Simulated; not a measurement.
Nudged elastic band run: AlBFH$_{3}$

Input:

```yaml
crystal:
  periodic: [false, false, false]
  atoms:
    - { symbol: B, position_ang: [-0.817016, 0.424385, -0.668269] }
    - { symbol: Al, position_ang: [0.714037, -0.31409, 0.607329] }
    - { symbol: F, position_ang: [1.180936, -1.928387, 0.435137] }
    - { symbol: H, position_ang: [-1.998982, 0.385927, -0.369] }
    - { symbol: H, position_ang: [-0.581766, 0.93867, -1.749213] }
    - { symbol: H, position_ang: [1.502791, 0.493495, 1.744006] }
basis:
  gaussian: { orbitals: def2-SVP }
hamiltonian:
  xc: pbe
  dispersion: d4
neb:
  order_check: false
  images: 7
  f_tol: 0.5
  max_iterations: 60
  initial_path: idpp
  final_atoms:
    - { symbol: B, position_ang: [-0.81596746, 0.42449624, -0.66866972] }
    - { symbol: Al, position_ang: [0.71398576, -0.31342032, 0.60708404] }
    - { symbol: F, position_ang: [1.18053548, -1.92787827, 0.43519817] }
    - { symbol: H, position_ang: [-0.58593942, 0.93819916, -1.75109367] }
    - { symbol: H, position_ang: [-1.99716512, 0.38520843, -0.36556331] }
    - { symbol: H, position_ang: [1.50455076, 0.49339476, 1.74303448] }
```

Command:

```bash
$ dft run input.yaml --threads 1 --pin off --max-ram 2048MiB --backend cpu --events-out ev --progress --plain --runs-dir out
```

Output, in part (warnings, iteration lines, the closing report on the highest movable image, with atoms numbered from 0):

```
NEB end point (image 0): max|allowed force component| = 1.954e-3 eV/Å (the criterion of neb.relax_end_points is 1.000e-1)
NEB end point (image 8): max|allowed force component| = 1.676e-2 eV/Å (the criterion of neb.relax_end_points is 1.000e-1)
NEB iter   1: max|band force component| = 6.496e-1 eV/Å  barrier→ = 0.1764 eV  barrier← = 0.1764 eV  Δτ_max = 0.1168 Å  (213 SCF iters)
NEB iter   2: max|band force component| = 2.416e-1 eV/Å  barrier→ = 0.1138 eV  barrier← = 0.1138 eV  CI = image 4  Δτ_max = 0.0000 Å  (352 SCF iters)
Total energy: -10026.56910452 eV, -368.4696183385 hartree
Atom 0 at    -0.881184     0.420702    -0.618658 Å, force    -0.129545     0.028876    -0.093197 eV/Å
Atom 1 at     0.751365    -0.371027     0.531475 Å, force     0.143176     0.208292     0.029759 eV/Å
Atom 2 at     0.867854    -1.972725     1.045510 Å, force    -0.099047    -0.022782    -0.051542 eV/Å
Atom 3 at    -1.850061    -0.213116    -0.992587 Å, force    -0.011532    -0.040633     0.008839 eV/Å
Atom 4 at    -0.877705     1.601218    -0.950752 Å, force     0.052021    -0.124438     0.068238 eV/Å
Atom 5 at     1.989730     0.534947     0.985003 Å, force     0.044927    -0.049315     0.037904 eV/Å
Dipole moment:    -0.163732     0.236110    -0.159651 e Å
```

The run converged. The threshold of 0.5 eV/Å is loose, so the images may lie well off the minimum-energy path. The order of the stationary point at the top wasn't checked.

Final band (atoms are numbered from 1 in the order of the input):

| image | path coordinate (Å) | energy (kcal/mol) | dihedral H4–B1–Al2–F3 (°) |
| --- | --- | --- | --- |
| 0 | 0.00 | 0.0 | 91 |
| 1 | 0.46 | 0.5 | 73 |
| 2 | 0.92 | 1.6 | 50 |
| 3 | 1.39 | 2.3 | 26 |
| 4 | 1.85 | 2.6 | 0 |
| 5 | 2.31 | 2.4 | -26 |
| 6 | 2.77 | 1.6 | -50 |
| 7 | 3.24 | 0.6 | -73 |
| 8 | 3.70 | 0.0 | -90 |

Run time: 24 s on 1 thread of Arm Neoverse V1, with other jobs on the host, peak memory 0.1 GiB.
